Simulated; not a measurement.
Input:

Input:
```yaml
crystal:
  periodic: [false, false, false]
  atoms:
    - {symbol: C, position_ang: [-0.02836015, 1.41842046, -0.00724427]}
    - {symbol: C, position_ang: [1.19433491, 0.68644435, -0.00472030]}
    - {symbol: C, position_ang: [1.21136309, -0.73848915, 0.00256876]}
    - {symbol: C, position_ang: [0.02836015, -1.41842046, 0.00724427]}
    - {symbol: C, position_ang: [-1.19433491, -0.68644435, 0.00472030]}
    - {symbol: C, position_ang: [-1.21136309, 0.73848915, -0.00256876]}
    - {symbol: H, position_ang: [-0.00015783, 2.49931632, -0.01281479]}
    - {symbol: H, position_ang: [2.13358328, 1.22627764, -0.00843243]}
    - {symbol: H, position_ang: [2.15954719, -1.25820662, 0.00428037]}
    - {symbol: H, position_ang: [0.00015783, -2.49931632, 0.01281479]}
    - {symbol: H, position_ang: [-2.13358328, -1.22627764, 0.00843243]}
    - {symbol: H, position_ang: [-2.15954719, 1.25820662, -0.00428037]}
basis:
  gaussian:
    orbitals: 6-31G
total_charge: 1
magnetization: {spin_polarized: true, initial_magnetization: 1}
correlation: {method: ccsd_t, electrons: outside_noble_gas}
```

Q: Which total energy does the run end on?

A: -230.88476 Eh (CCSD(T)/6-31G). The basis has 66 functions.
